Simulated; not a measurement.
Input (B3LYP-D3(BJ)/def2-TZVP) for the doublet NH₃⁻ anion. An ammonia molecule does not bind an extra electron: here it is held only by the basis, which has no diffuse functions, so the energy and geometry belong to this basis and not to a stable anion.

Input:
```yaml
crystal:
  periodic: [false, false, false]
  atoms:
    - {symbol: N, position_ang: [-0.02037995, -0.02988252, 0.25292469]}
    - {symbol: H, position_ang: [-0.61326371, -0.76134695, -0.08709070]}
    - {symbol: H, position_ang: [-0.34185153, 0.88114741, -0.10213552]}
    - {symbol: H, position_ang: [0.95054717, -0.15915477, -0.08340818]}
basis:
  gaussian:
    orbitals: def2-TZVP
hamiltonian:
  xc: b3lyp
  dispersion: d3bj
total_charge: -1
magnetization: {spin_polarized: true, initial_magnetization: 1}
relax: {f_tol: 0.002, max_steps: 150}
```

End of the output:

```
relax step   5: F+E_penalty+E_count = -1537.32226867 eV  Δ(F+E_penalty+E_count) = +8.906e-4 eV  max|allowed force component| = 1.643e-1 eV/Å  Δτ_max = 0.0122 Å  (28 SCF iters, rejected (line search))
these checks for a lower state are left out or cut short: starts, cluster_reference, orbital_swaps, neighbouring_geometries, increment
integrals: 0.00 GiB planned
287 factors; their error is unknown
mean field: 0.10 GiB planned
mean field -1537.29055142 eV, -56.4943857516 hartree, gradient 8.8e-6 eV, S^2 0.750841; 0 other end points of the search recorded, 0 dependent functions left out
the calculation of the forces begins
reference -1537.29071849 eV, -56.4943918915 hartree; 6, 5 occupied and 43, 44 virtual orbitals, 287 factors
relax step   6: F+E_penalty+E_count = -1537.32373900 eV  Δ(F+E_penalty+E_count) = -5.797e-4 eV  max|allowed force component| = 7.205e-3 eV/Å  Δτ_max = 0.0060 Å  (29 SCF iters, accepted)
these checks for a lower state are left out or cut short: starts, cluster_reference, orbital_swaps, neighbouring_geometries, increment
integrals: 0.00 GiB planned
287 factors; their error is unknown
mean field: 0.10 GiB planned
mean field -1537.29055386 eV, -56.4943858415 hartree, gradient 7.8e-5 eV, S^2 0.750840; 0 other end points of the search recorded, 0 dependent functions left out
the calculation of the forces begins
reference -1537.29072094 eV, -56.4943919815 hartree; 6, 5 occupied and 43, 44 virtual orbitals, 287 factors
relax step   7: F+E_penalty+E_count = -1537.32374168 eV  Δ(F+E_penalty+E_count) = -2.675e-6 eV  max|allowed force component| = 3.517e-4 eV/Å  Δτ_max = 0.0004 Å  (19 SCF iters, accepted)
integrals: 0.00 GiB planned
287 factors; their error is unknown
mean field: 0.10 GiB planned
mean field evaluation 64: about -1537.2906 eV, gradient 3.8e-3 eV
mean field -1537.29055386 eV, -56.4943858415 hartree, gradient 7.8e-5 eV, S^2 0.750840; 1 other end points of the search recorded, 0 dependent functions left out
the calculation of the forces begins
reference -1537.29072094 eV, -56.4943919815 hartree; 6, 5 occupied and 43, 44 virtual orbitals, 287 factors
Total energy: -1537.32390875 eV, -56.4956116111 hartree
Atom 0 at    -0.009663    -0.015452     0.331969 Å, force    -0.000352    -0.000077     0.000323 eV/Å
Atom 1 at    -0.599468    -0.750638    -0.119246 Å, force     0.000058    -0.000036    -0.000018 eV/Å
Atom 2 at    -0.342409     0.863150    -0.125521 Å, force     0.000116     0.000074    -0.000092 eV/Å
Atom 3 at     0.926593    -0.166297    -0.106912 Å, force     0.000177     0.000039    -0.000213 eV/Å
Dipole moment:    -0.001052     0.000546     0.102608 e Å
```
